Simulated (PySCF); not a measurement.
Work out the structure from these simulated measurements.

Elements present: C and H. Monoisotopic mass: 178.0783 u.

| Quantity | Value |
| --- | --- |
| Rotational structure | rotational constants A, B, C: 1.617, 0.553, 0.412 GHz [PBE0-D3(BJ)/def2-SVP] |
| UV, first state | lowest singlet excitation: 4.23 eV (293 nm, f = 0.001) [TDDFT CAM-B3LYP/def2-SVPD] |
| Dipole | 0.01 D [CAM-B3LYP/def2-SVPD] |
| Couplings | largest of the computed one-bond spin–spin couplings (means over like bonds): 13C–1H +167.5 (×2), 13C–1H +167.2 (×2), 13C–1H +166.7 (×2), 13C–1H +165.6 (×2), 13C–1H +163.5 (×2) Hz [B3LYP/pcJ-1, spin–dipole term left out] |
| UV, strongest line | among the 10 lowest singlet transitions: S4 at 5.25 eV (236 nm, f = 0.728) [TDDFT CAM-B3LYP/def2-SVPD] |
| 13C NMR | chemical shifts (computed TMS as zero) by class: 137.0 (2 C), 135.1 (2 C), 134.6 (2 C), 133.2 (2 C), 132.3 (2 C), 132.1 (2 C), 127.8 (2 C) ppm [GIAO B3LYP/pcSseg-1] |

The electronic properties come from PySCF, for the isolated species, density fitting. Levels stand in brackets. NMR shifts are as computed; neighbouring signals can stand in another order in a measured spectrum. Isolated species at its PBE0-D3(BJ)/def2-SVP geometry, gas phase. NMR values are class means; diastereotopic atoms form classes of their own.

**Question.** Which formula fits the mass and the elements?

**Answer.** C14H10 (calculated 178.0783). No other formula that holds each of these elements comes within 0.0003 u with a fitting electron parity and a possible valence count.

**Question.** Give a SMILES that accounts for the data.

**Answer.** Numbering: `[cH:1]1[cH:2][cH:3][c:4]2[c:5]([cH:6]1)[cH:7][cH:8][c:9]1[cH:10][cH:11][cH:12][cH:13][c:14]21`. Its formula, C14H10, gives 10 degrees of unsaturation: 3 rings and 7 π bonds in the structure found (Kekulé form). 14 carbons fall into 7 classes; from least to most shielded: ring-fusion aromatic carbon [C5/C9] (137.0 ppm, 2 C), ring-fusion aromatic carbon [C4/C14] (135.1 ppm, 2 C), aromatic CH carbon [C6/C10] (134.6 ppm, 2 C), aromatic CH carbon [C7/C8] (133.2 ppm, 2 C), aromatic CH carbon [C1/C11] (132.3 ppm, 2 C), aromatic CH carbon [C2/C12] (132.1 ppm, 2 C), aromatic CH carbon [C3/C13] (127.8 ppm, 2 C). The couplings run between: +167.5 Hz, aromatic CH carbon [C1] and its hydrogen (with 1 like pair); +167.2 Hz, aromatic CH carbon [C2] and its hydrogen (with 1 like pair); +166.7 Hz, aromatic CH carbon [C7] and its hydrogen (with 1 like pair); +165.6 Hz, aromatic CH carbon [C6] and its hydrogen (with 1 like pair); +163.5 Hz, aromatic CH carbon [C3] and its hydrogen (with 1 like pair). The optimised geometry has point group C2v and is an asymmetric top. Structure: phenanthrene, `C1=CC=C2C(=C1)C=CC1=CC=CC=C12`. Computed isomers that give other values at the same levels: `C(#Cc1ccccc1)c1ccccc1` (13C chemical shifts (computed TMS as zero) by class: 139.1 (4 C), 134.0 (4 C), 133.7 (2 C), 129.7 (2 C), 98.5 (2 C) ppm); `c1ccc2cc3ccccc3cc2c1` (rotational constant A: 2.149 GHz; this holds for the one conformer computed). The assignments are read from this structure; whether some other isomer fits the data as well wasn't checked.

Wall times with 24 atoms in the input: B3LYP/pcSseg-1 NMR shielding (2 runs), 35 to 61 s each; TDDFT CAM-B3LYP/def2-SVPD, 88 s; B3LYP/pcJ-1 indirect spin-spin coupling, 94 s; PBE0-D3(BJ)/def2-SVP geometry optimisation (2 runs), 2 to 3.1 min each. They ran on 2 threads of various Intel Xeon processors. This isn't a like-for-like benchmark. The hosts were shared with other jobs.
